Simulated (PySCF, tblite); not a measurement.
# CBrF₃: fragmentation of the cation, part 2 of 4

tblite 0.8.0 and PySCF 2.14.0. Atoms count from 0. The steps go on from the part before.

## (17) Harmonic vibrations with GFN2-xTB

Job settings and geometry (Å):

```
{"job": {"kind": "ir", "xc": "GFN2-xTB", "basis": "xTB"}, "charge": 1, "multiplicity": 1}
C      0.047456     0.173072     0.270893
F     -0.644146    -0.642425     0.934842
F     -0.567890     1.195743    -0.128623
Br     1.772080    -0.099623    -0.077980
```

Log:

```text
mode    cm-1     km/mol
  1     313.6      7.81
  2     380.1     30.03
  3     508.7     53.76
  4     663.8      6.71
  5    1293.7    345.89
  6    1429.9    310.40
ZPE 27.454  H(298)-E 40.248  G(298)-E -44.897 kJ/mol  S 285.58 J/(mol K)
```

The strongest bands and the atoms that carry them (share of the mass-weighted mode):

| cm⁻¹ | km/mol | atoms |
| --- | --- | --- |
| 314 | 7.8 | F1 37 %, F2 37 %, C0 17 % |
| 380 | 30.0 | F2 34 %, F1 34 %, Br3 31 % |
| 509 | 53.8 | C0 85 % |
| 664 | 6.7 | F1 33 %, F2 33 %, C0 26 % |
| 1294 | 345.9 | C0 64 %, F1 18 %, F2 18 % |
| 1430 | 310.4 | C0 69 %, F2 15 %, F1 15 % |

## (18) Optimising the geometry at PBE0-D3(BJ)/def2-SVP

This step treats CBrF₂+, `FC(F)=[Br+]`.

Job settings and geometry (Å):

```
{"job": {"xc": "PBE0", "basis": "def2-SVP", "d3": "d3bj", "grid": 1, "kind": "geom"}, "charge": 1, "multiplicity": 1}
C      0.047456     0.173072     0.270893
F     -0.644146    -0.642425     0.934842
F     -0.567890     1.195743    -0.128623
Br     1.772080    -0.099623    -0.077980
```

Log:

```text
step   0  E = -2810.54469191  max force = 0.012361
step   1  E = -2810.53645311  max force = 0.031692
step   2  E = -2810.54210643  max force = 0.026731
step   3  E = -2810.54354341  max force = 0.017046
step   4  E = -2810.54503724  max force = 0.004481
step   5  E = -2810.54484903  max force = 0.007473
step   6  E = -2810.54503899  max force = 0.002731
step   7  E = -2810.54506768  max force = 0.000477
step   8  E = -2810.54506913  max force = 0.000294
optimisation converged
```

Run time: 15 s. Hardware: 1 thread of Arm Neoverse V1, shared host.

Along the way: (the energy doesn't fall at every step)

| step | energy from step 0 (eV) | largest force component (eV/Å) |
| --- | --- | --- |
| 0 | 0.0000 | 0.6356 |
| 1 | 0.2242 | 1.6297 |
| 2 | 0.0704 | 1.3746 |
| 3 | 0.0313 | 0.8765 |
| 4 | -0.0094 | 0.2304 |
| 5 | -0.0043 | 0.3843 |
| 6 | -0.0094 | 0.1404 |
| 7 | -0.0102 | 0.0245 |
| 8 | -0.0103 | 0.0151 |

Close pairs (by a distance rule), those that changed most:

| bond | before (Å) | after (Å) | change (Å) |
| --- | --- | --- | --- |
| C0–F1 | 1.259 | 1.246 | -0.012 |
| C0–F2 | 1.259 | 1.247 | -0.012 |
| C0–Br3 | 1.781 | 1.775 | -0.005 |

The next job starts from the end point, and lists it.

| at the end point | value |
| --- | --- |
| point group (found at 0.08 Å tolerance) | C2v |
| rotational constants (GHz, main isotopes) | 11.944, 3.099, 2.461 |

## (19) Single point (CBrF2+): PBE0-D3(BJ)/def2-TZVP

Geometry: PBE0-D3(BJ)/def2-SVP.

Job settings and geometry (Å):

```
{"job": {"kind": "sp", "xc": "PBE0", "basis": "def2-TZVP", "d3": "d3bj", "grid": 2}, "charge": 1, "multiplicity": 1}
C      0.229034     0.216226     0.194382
F     -0.024573     1.325356    -0.314707
F      1.399089    -0.189185     0.050690
Br    -0.996007    -0.725285     1.068966
```

Log:

```text
coarse grid: 23112 points
cycle   1  E = -2810.9915388632  dE =  2.684e-01  |g| = 8.783e-01  |ddm| = 1.972e+00
cycle   2  E = -2810.7333543756  dE =  2.582e-01  |g| = 1.501e+00  |ddm| = 1.275e+00
cycle   3  E = -2811.1425099312  dE = -4.092e-01  |g| = 1.826e-01  |ddm| = 8.117e-01
cycle   4  E = -2811.1463722793  dE = -3.862e-03  |g| = 6.007e-02  |ddm| = 1.583e-01
cycle   5  E = -2811.1469865432  dE = -6.143e-04  |g| = 2.701e-02  |ddm| = 5.270e-02
cycle   6  E = -2811.1471052392  dE = -1.187e-04  |g| = 3.214e-03  |ddm| = 1.635e-02
cycle   7  E = -2811.1471082588  dE = -3.020e-06  |g| = 5.238e-04  |ddm| = 3.640e-03
final grid: 47496 points
cycle   8  E = -2811.1471233821  dE =  1.384e-07  |g| = 9.364e-04  |ddm| = 1.256e-03
cycle   9  E = -2811.1471229337  dE =  4.483e-07  |g| = 1.650e-03  |ddm| = 2.005e-03
cycle  10  E = -2811.1471236109  dE = -6.771e-07  |g| = 6.073e-05  |ddm| = 1.242e-03
cycle  11  E = -2811.1471236114  dE = -5.107e-10  |g| = 1.707e-05  |ddm| = 2.854e-05
converged SCF energy = -2811.1471236114
```

It took 3.1 s on 1 thread of Arm Neoverse V1, shared host.

## (20) Optimising the geometry with GFN2-xTB

This step treats CF₂+ (doublet), labelled `F[C]=[F+]` (the label fixes atoms and charge, not where charge and spin sit).

Job settings and geometry (Å):

```
{"job": {"kind": "relax", "xc": "GFN2-xTB", "basis": "xTB"}, "charge": 1, "multiplicity": 2}
C     -0.429000     0.011800    -0.029600
F     -0.481500    -0.430700     1.092000
F     -0.385500     1.225700    -0.192700
```

Log:

```text
step      E/eV     max force
  0    -295.42347    1.523
  1    -295.45106    1.328
  2    -295.48024    0.685
  3    -295.49013    0.208
  4    -295.49052    0.071
  5    -295.49056    0.001
```

Relaxation path:

| step | energy from step 0 (eV) | largest force (eV/Å) |
| --- | --- | --- |
| 0 | 0.0000 | 1.5226 |
| 1 | -0.0276 | 1.3278 |
| 2 | -0.0568 | 0.6848 |
| 3 | -0.0667 | 0.2078 |
| 4 | -0.0670 | 0.0707 |
| 5 | -0.0671 | 0.0014 |

Close pairs (by a distance rule), those that changed most:

| bond | before (Å) | after (Å) | change (Å) |
| --- | --- | --- | --- |
| C0–F1 | 1.207 | 1.222 | +0.015 |
| C0–F2 | 1.226 | 1.222 | -0.003 |

The end geometry stands in the next job.

## (21) Vibrational analysis with GFN2-xTB

Job settings and geometry (Å):

```
{"job": {"kind": "ir", "xc": "GFN2-xTB", "basis": "xTB"}, "charge": 1, "multiplicity": 2}
C     -0.429033     0.044556     0.002036
F     -0.483516    -0.479999     1.104621
F     -0.383412     1.242281    -0.237031
```

Log:

```text
mode    cm-1     km/mol
  1     526.4     19.52
  2    1353.3     13.86
  3    1710.0    373.91
ZPE 21.471  H(298)-E 31.955  G(298)-E -41.066 kJ/mol  S 244.91 J/(mol K)
```

The strongest bands and the atoms that carry them (share of the mass-weighted mode):

| cm⁻¹ | km/mol | atoms |
| --- | --- | --- |
| 526 | 19.5 | F2 34 %, F1 34 %, C0 31 % |
| 1353 | 13.9 | C0 45 %, F1 28 %, F2 28 % |
| 1710 | 373.9 | C0 72 %, F2 14 %, F1 14 % |

## (22) Relaxing the molecule at PBE0-D3(BJ)/def2-SVP

This step treats CF2+ (doublet), labelled `F[C]=[F+]` (the label fixes atoms and charge, not where charge and spin sit).

Job settings and geometry (Å):

```
{"job": {"xc": "PBE0", "basis": "def2-SVP", "d3": "d3bj", "grid": 1, "kind": "geom"}, "charge": 1, "multiplicity": 2}
C     -0.429033     0.044556     0.002036
F     -0.483516    -0.479999     1.104621
F     -0.383412     1.242281    -0.237031
```

Log:

```text
step   0  E = -236.87498258  max force = 0.015105
step   1  E = -236.87552964  max force = 0.003922
step   2  E = -236.87558639  max force = 0.000444
step   3  E = -236.87558766  max force = 0.000156
optimisation converged
```

Run time: 2.3 s. Hardware: 1 thread of Arm Neoverse V1, shared host.

Along the way:

| step | energy from step 0 (eV) | largest force component (eV/Å) |
| --- | --- | --- |
| 0 | 0.0000 | 0.7767 |
| 1 | -0.0149 | 0.2017 |
| 2 | -0.0164 | 0.0228 |
| 3 | -0.0165 | 0.0080 |

Distances of close pairs at the start and the end, largest changes first:

| bond | before (Å) | after (Å) | change (Å) |
| --- | --- | --- | --- |
| C0–F1 | 1.222 | 1.212 | -0.010 |
| C0–F2 | 1.222 | 1.212 | -0.010 |

The next job starts from the end point, and lists it.

| at the end point | value |
| --- | --- |
| point group (found at 0.08 Å tolerance) | C2v |
| rotational constants (GHz, main isotopes) | 174.4, 11.548, 10.831 |
| ⟨S²⟩ | 0.753 |

## (23) Single point (CF2+ (doublet)): PBE0-D3(BJ)/def2-TZVP

Geometry: PBE0-D3(BJ)/def2-SVP.

Job settings and geometry (Å):

```
{"job": {"kind": "sp", "xc": "PBE0", "basis": "def2-TZVP", "d3": "d3bj", "grid": 2}, "charge": 1, "multiplicity": 2}
C     -0.430117     0.035987    -0.004983
F     -0.480333    -0.456038     1.101717
F     -0.385511     1.226889    -0.227108
```

Log:

```text
coarse grid: 3264 points
cycle   1  E = -237.0476689714  dE =  1.137e+00  |g| = 4.983e-01  |ddm| = 1.253e+00
cycle   2  E = -236.9625881987  dE =  8.508e-02  |g| = 7.782e-01  |ddm| = 7.824e-01
cycle   3  E = -237.1565101589  dE = -1.939e-01  |g| = 1.259e-01  |ddm| = 3.418e-01
cycle   4  E = -237.1606265747  dE = -4.116e-03  |g| = 9.954e-03  |ddm| = 4.753e-02
cycle   5  E = -237.1607414008  dE = -1.148e-04  |g| = 2.554e-03  |ddm| = 1.858e-02
cycle   6  E = -237.1607517479  dE = -1.035e-05  |g| = 1.002e-03  |ddm| = 4.406e-03
cycle   7  E = -237.1607527487  dE = -1.001e-06  |g| = 5.627e-04  |ddm| = 1.291e-03
final grid: 34416 points
cycle   8  E = -237.1633459867  dE = -2.610e-05  |g| = 2.142e-03  |ddm| = 1.040e-02
cycle   9  E = -237.1633448323  dE =  1.154e-06  |g| = 2.938e-03  |ddm| = 1.793e-03
cycle  10  E = -237.1633471654  dE = -2.333e-06  |g| = 4.243e-04  |ddm| = 1.166e-03
cycle  11  E = -237.1633472222  dE = -5.675e-08  |g| = 1.315e-04  |ddm| = 2.367e-04
cycle  12  E = -237.1633472257  dE = -3.530e-09  |g| = 8.499e-05  |ddm| = 8.008e-05
converged SCF energy = -237.1633472257
```

Run time: 1.4 s. Hardware: 1 thread of Arm Neoverse V1, shared host.

## (24) Fragmentation of the cation: PBE0-D3(BJ)/def2-TZVP

This step combines the energies above: geometries from PBE0-D3(BJ)/def2-SVP, zero-point and thermal terms from GFN2-xTB.

Job settings and geometry (Å):

```
{"job": {"kind": "ms", "cap": 8, "geom": {"xc": "PBE0", "basis": "def2-SVP", "d3": "d3bj", "grid": 1}, "level": {"xc": "PBE0", "basis": "def2-TZVP", "d3": "d3bj"}}, "charge": 0, "multiplicity": 1}
F     -0.569788    -0.611515    -1.079211
C     -0.112055     0.004737    -0.008374
F     -0.595871    -0.587594     1.064391
F     -0.522703     1.256287    -0.026904
Br     1.817660    -0.056209     0.015727
```

Output (the driver's rows laid out field by field):

```text
fragmentation thresholds of the radical cation, PBE0-D3(BJ)/def2-TZVP // PBE0-D3(BJ)/def2-SVP

row 1
  mz                      69
  route                   bond cut
  ion                     formula CF3, charge 1, multiplicity 1, smiles FC(F)=[F+], kept yes, pieces 1, point_group D3h
  lost                    formula Br, charge 0, multiplicity 2, smiles [Br], kept yes, pieces 1
  threshold_ev            12.1336
  electronic_ev           12.1293
  enthalpy                1173.23

row 2
  mz                      129
  route                   bond cut
  ion                     formula CBrF2, charge 1, multiplicity 1, smiles FC(F)=[Br+], kept yes, pieces 1, point_group C2v
  lost                    formula F, charge 0, multiplicity 2, smiles [F], kept yes, pieces 1
  threshold_ev            13.4858
  electronic_ev           13.5529
  enthalpy                1304.88

row 3
  mz                      50
  route                   bond cut
  ion                     formula CF2, charge 1, multiplicity 2, smiles F[C]=[F+], kept yes, pieces 1, point_group C2v
  lost                    formula Br, charge 0, multiplicity 2, smiles [Br], kept yes, pieces 1; formula F, charge 0, multiplicity 2, smiles [F], kept yes, pieces 1
  from_mz                 69
  threshold_ev            18.1006
  electronic_ev           18.2297
  enthalpy                1754.03
```

Run time: 1.9 min. Hardware: 1 thread of Arm Neoverse V1, shared host.

Some single points behind these values are not shown above.

In short:

| quantity | value |
| --- | --- |
| vertical ionisation | 11.83 eV |
| adiabatic ionisation | 11.41 eV |

Thresholds above the neutral molecule, for the routes that were computed (an m/z can be reached lower by another route):

| m/z | ion | lost | route | eV |
| --- | --- | --- | --- | --- |
| 69 | FC(F)=[F+] | [Br] | bond cut | 12.13 |
| 129 | FC(F)=[Br+] | [F] | bond cut | 13.49 |
| 50 | F[C]=[F+] | [Br] + [F] | bond cut | 18.10 |

## (25) Single point (CBrF3): LDA/def2-TZVP

Geometry: PBE0-D3(BJ)/def2-SVP.

Job settings and geometry (Å):

```
{"job": {"kind": "sp", "xc": "LDA", "basis": "def2-TZVP", "grid": 2}, "charge": 0, "multiplicity": 1}
F     -0.569788    -0.611515    -1.079211
C     -0.112055     0.004737    -0.008374
F     -0.595871    -0.587594     1.064391
F     -0.522703     1.256287    -0.026904
Br     1.817660    -0.056209     0.015727
```

Log:

```text
coarse grid: 28416 points
cycle   1  E = -2906.0624609537  dE = -2.296e-01  |g| = 9.466e-01  |ddm| = 2.140e+00
cycle   2  E = -2905.6459833322  dE =  4.165e-01  |g| = 1.900e+00  |ddm| = 1.141e+00
cycle   3  E = -2906.1856080636  dE = -5.396e-01  |g| = 1.662e-01  |ddm| = 8.171e-01
cycle   4  E = -2906.1879351828  dE = -2.327e-03  |g| = 5.563e-02  |ddm| = 1.071e-01
cycle   5  E = -2906.1883830921  dE = -4.479e-04  |g| = 3.058e-02  |ddm| = 6.500e-02
cycle   6  E = -2906.1886073450  dE = -2.243e-04  |g| = 2.700e-03  |ddm| = 2.409e-02
cycle   7  E = -2906.1886089175  dE = -1.572e-06  |g| = 4.653e-04  |ddm| = 2.882e-03
final grid: 59096 points
cycle   8  E = -2906.1885939593  dE =  1.995e-08  |g| = 7.312e-04  |ddm| = 9.680e-04
cycle   9  E = -2906.1885937404  dE =  2.189e-07  |g| = 1.329e-03  |ddm| = 1.255e-03
cycle  10  E = -2906.1885940432  dE = -3.029e-07  |g| = 1.536e-04  |ddm| = 7.990e-04
cycle  11  E = -2906.1885940479  dE = -4.653e-09  |g| = 1.336e-05  |ddm| = 1.123e-04
converged SCF energy = -2906.1885940479
```

Run time: 9 s. Hardware: 1 thread of Arm Neoverse V1, shared host.

## (26) Single point (CBrF₃+ (doublet)): LDA/def2-TZVP

Geometry: PBE0-D3(BJ)/def2-SVP, that of another charge or spin state.

Job settings and geometry (Å):

```
{"job": {"kind": "sp", "xc": "LDA", "basis": "def2-TZVP", "grid": 2}, "charge": 1, "multiplicity": 2}
F     -0.569788    -0.611515    -1.079211
C     -0.112055     0.004737    -0.008374
F     -0.595871    -0.587594     1.064391
F     -0.522703     1.256287    -0.026904
Br     1.817660    -0.056209     0.015727
```

Log:

```text
final grid: 59096 points
cycle   1  E = -2905.2895148710  dE =  4.124e-01  |g| = 8.573e-01  |ddm| = 1.173e+00
cycle   2  E = -2901.6116088970  dE =  3.678e+00  |g| = 2.818e+00  |ddm| = 2.877e+00
cycle   3  E = -2905.5374150280  dE = -3.926e+00  |g| = 7.488e-01  |ddm| = 2.392e+00
cycle   4  E = -2905.6599288689  dE = -1.225e-01  |g| = 3.984e-01  |ddm| = 9.863e-01
cycle   5  E = -2905.7353610705  dE = -7.543e-02  |g| = 1.686e-01  |ddm| = 9.815e-01
cycle   6  E = -2905.7418783671  dE = -6.517e-03  |g| = 1.324e-01  |ddm| = 9.694e-01
cycle   7  E = -2905.7481120772  dE = -6.234e-03  |g| = 8.433e-02  |ddm| = 9.733e-01
cycle   8  E = -2905.7474665288  dE =  6.455e-04  |g| = 8.754e-02  |ddm| = 9.370e-01
cycle   9  E = -2905.7476604276  dE = -1.939e-04  |g| = 8.470e-02  |ddm| = 6.766e-01
cycle  10  E = -2905.7486885303  dE = -1.028e-03  |g| = 6.783e-02  |ddm| = 5.608e-01
cycle  11  E = -2905.7491062268  dE = -4.177e-04  |g| = 6.201e-02  |ddm| = 9.396e-01
...
cycle 210  E = -2905.7470826327  dE =  1.719e-03  |g| = 8.881e-02  |ddm| = 9.245e-01
cycle 211  E = -2905.7470470961  dE =  3.554e-05  |g| = 8.914e-02  |ddm| = 1.237e-02
cycle 212  E = -2905.7468384981  dE =  2.086e-04  |g| = 9.141e-02  |ddm| = 1.895e-02
cycle 213  E = -2905.7469373726  dE = -9.887e-05  |g| = 9.017e-02  |ddm| = 2.455e-02
cycle 214  E = -2905.7482298158  dE = -1.292e-03  |g| = 7.475e-02  |ddm| = 8.912e-01
cycle 215  E = -2905.7477047199  dE =  5.251e-04  |g| = 8.168e-02  |ddm| = 8.920e-01
cycle 216  E = -2905.7486593699  dE = -9.547e-04  |g| = 6.834e-02  |ddm| = 1.971e-01
cycle 217  E = -2905.7487430490  dE = -8.368e-05  |g| = 6.728e-02  |ddm| = 4.693e-03
not converged; second-order solver
second-order solver failed: KeyError
SCF not converged, last energy = -2905.7487430490
```

Wall time 3.5 min (1 thread of Arm Neoverse V1, shared host).

Why it failed: After 217 cycles the gradient is still 6.7e-02. Cure: try a level shift, damping or smearing: with standard settings such a stall mostly means levels near the gap that swap their filling. Numbers printed on the way are no properties of the molecule.

## (27) Single point (CBrF3): LDA/def2-TZVP

Geometry: PBE0-D3(BJ)/def2-SVP, that of another charge or spin state.

Job settings and geometry (Å):

```
{"job": {"kind": "sp", "xc": "LDA", "basis": "def2-TZVP", "grid": 2}, "charge": 0, "multiplicity": 1}
F     -0.542860    -0.651867    -1.072731
C     -0.319359    -0.009539    -0.010328
F     -0.574797    -0.611377     1.068508
F     -0.568109     1.229497    -0.038215
Br     2.022477     0.048993     0.018190
```

Log:

```text
coarse grid: 28416 points
cycle   1  E = -2905.9915647298  dE = -1.329e-01  |g| = 9.320e-01  |ddm| = 2.155e+00
cycle   2  E = -2905.1449263003  dE =  8.466e-01  |g| = 2.132e+00  |ddm| = 1.924e+00
cycle   3  E = -2906.1187362217  dE = -9.738e-01  |g| = 4.196e-01  |ddm| = 1.673e+00
cycle   4  E = -2906.1342933971  dE = -1.556e-02  |g| = 2.494e-01  |ddm| = 5.551e-01
cycle   5  E = -2906.1521824362  dE = -1.789e-02  |g| = 4.184e-02  |ddm| = 2.807e-01
cycle   6  E = -2906.1525541357  dE = -3.717e-04  |g| = 6.563e-03  |ddm| = 4.048e-02
cycle   7  E = -2906.1525625157  dE = -8.380e-06  |g| = 2.643e-03  |ddm| = 4.122e-03
final grid: 59096 points
cycle   8  E = -2906.1525257436  dE =  1.258e-05  |g| = 7.181e-03  |ddm| = 9.691e-03
cycle   9  E = -2906.1524202674  dE =  1.055e-04  |g| = 2.043e-02  |ddm| = 2.661e-02
cycle  10  E = -2906.1525401434  dE = -1.199e-04  |g| = 1.246e-03  |ddm| = 1.989e-02
cycle  11  E = -2906.1525403861  dE = -2.427e-07  |g| = 2.462e-04  |ddm| = 7.238e-04
cycle  12  E = -2906.1525403993  dE = -1.311e-08  |g| = 3.339e-05  |ddm| = 1.882e-04
cycle  13  E = -2906.1525403995  dE = -2.474e-10  |g| = 1.044e-05  |ddm| = 2.642e-05
converged SCF energy = -2906.1525403995
```

Run time: 10 s. Hardware: 1 thread of Arm Neoverse V1, shared host.

## (28) Single point (CBrF₃+ (doublet), FC(F)=[F+].[Br]): LDA/def2-TZVP

Geometry: PBE0-D3(BJ)/def2-SVP.

Job settings and geometry (Å):

```
{"job": {"kind": "sp", "xc": "LDA", "basis": "def2-TZVP", "grid": 2}, "charge": 1, "multiplicity": 2}
F     -0.542860    -0.651867    -1.072731
C     -0.319359    -0.009539    -0.010328
F     -0.574797    -0.611377     1.068508
F     -0.568109     1.229497    -0.038215
Br     2.022477     0.048993     0.018190
```

Log:

```text
final grid: 59096 points
cycle   1  E = -2905.1096903572  dE =  5.961e-01  |g| = 8.846e-01  |ddm| = 1.240e+00
cycle   2  E = -2897.9854256634  dE =  7.124e+00  |g| = 3.037e+00  |ddm| = 3.894e+00
cycle   3  E = -2905.5540454592  dE = -7.569e+00  |g| = 7.513e-01  |ddm| = 3.521e+00
cycle   4  E = -2905.6092867549  dE = -5.524e-02  |g| = 4.844e-01  |ddm| = 9.951e-01
cycle   5  E = -2905.7413126504  dE = -1.320e-01  |g| = 1.876e-01  |ddm| = 9.887e-01
cycle   6  E = -2905.7470820255  dE = -5.769e-03  |g| = 1.534e-01  |ddm| = 9.395e-01
cycle   7  E = -2905.7550517192  dE = -7.970e-03  |g| = 9.906e-02  |ddm| = 9.420e-01
cycle   8  E = -2905.7572388866  dE = -2.187e-03  |g| = 7.867e-02  |ddm| = 9.470e-01
cycle   9  E = -2905.7583973414  dE = -1.158e-03  |g| = 6.660e-02  |ddm| = 5.059e-01
cycle  10  E = -2905.7586707327  dE = -2.734e-04  |g| = 6.436e-02  |ddm| = 9.440e-01
cycle  11  E = -2905.7592441612  dE = -5.734e-04  |g| = 5.673e-02  |ddm| = 5.543e-01
...
cycle 164  E = -2905.7572749398  dE = -3.738e-04  |g| = 8.189e-02  |ddm| = 9.519e-01
cycle 165  E = -2905.7580188461  dE = -7.439e-04  |g| = 7.346e-02  |ddm| = 1.813e-02
cycle 166  E = -2905.7579333091  dE =  8.554e-05  |g| = 7.424e-02  |ddm| = 1.328e-02
cycle 167  E = -2905.7586219932  dE = -6.887e-04  |g| = 6.271e-02  |ddm| = 9.073e-01
cycle 168  E = -2905.7560789477  dE =  2.543e-03  |g| = 9.375e-02  |ddm| = 9.202e-01
cycle 169  E = -2905.7565504904  dE = -4.715e-04  |g| = 8.684e-02  |ddm| = 9.488e-01
cycle 170  E = -2905.7574641247  dE = -9.136e-04  |g| = 7.703e-02  |ddm| = 2.020e-02
cycle 171  E = -2905.7573439270  dE =  1.202e-04  |g| = 7.842e-02  |ddm| = 3.476e-03
not converged; second-order solver
second-order solver failed: KeyError
SCF not converged, last energy = -2905.7573439270
```

It took 2.7 min on 1 thread of Arm Neoverse V1, shared host.

Diagnosis: After 171 cycles the gradient is still 7.8e-02. The remedy is to try a level shift, damping or smearing: with standard settings such a stall mostly means levels near the gap that swap their filling. Numbers printed on the way are no properties of the molecule.

## (29) Single point (CF3+): LDA/def2-TZVP

Geometry: PBE0-D3(BJ)/def2-SVP.

Job settings and geometry (Å):

```
{"job": {"kind": "sp", "xc": "LDA", "basis": "def2-TZVP", "grid": 2}, "charge": 1, "multiplicity": 1}
F     -0.461020    -0.740462    -0.990511
C     -0.445203     0.017907    -0.024359
F     -0.470811    -0.439330     1.114995
F     -0.402909     1.233337    -0.195903
```

Log:

```text
coarse grid: 4344 points
cycle   1  E = -335.0471740050  dE =  1.383e+00  |g| = 8.339e-01  |ddm| = 1.977e+00
cycle   2  E = -334.6927798315  dE =  3.544e-01  |g| = 1.785e+00  |ddm| = 1.199e+00
cycle   3  E = -335.1736587676  dE = -4.809e-01  |g| = 1.226e-01  |ddm| = 7.173e-01
cycle   4  E = -335.1756958330  dE = -2.037e-03  |g| = 3.021e-02  |ddm| = 6.648e-02
cycle   5  E = -335.1757987523  dE = -1.029e-04  |g| = 2.973e-03  |ddm| = 1.066e-02
cycle   6  E = -335.1757989081  dE = -1.558e-07  |g| = 2.897e-03  |ddm| = 2.116e-03
final grid: 46024 points
cycle   7  E = -335.1706089310  dE = -4.253e-05  |g| = 8.220e-03  |ddm| = 1.257e-02
cycle   8  E = -335.1705683433  dE =  4.059e-05  |g| = 1.847e-02  |ddm| = 1.038e-02
cycle   9  E = -335.1706187272  dE = -5.038e-05  |g| = 1.205e-03  |ddm| = 7.367e-03
cycle  10  E = -335.1706187997  dE = -7.256e-08  |g| = 9.602e-04  |ddm| = 7.752e-04
cycle  11  E = -335.1706189317  dE = -1.320e-07  |g| = 2.564e-05  |ddm| = 3.673e-04
cycle  12  E = -335.1706189318  dE = -7.799e-11  |g| = 7.065e-06  |ddm| = 1.973e-05
converged SCF energy = -335.1706189318
```

Run time: 3.1 s. Hardware: 1 thread of Arm Neoverse V1, shared host.

(Continued in part 3 of 4.)
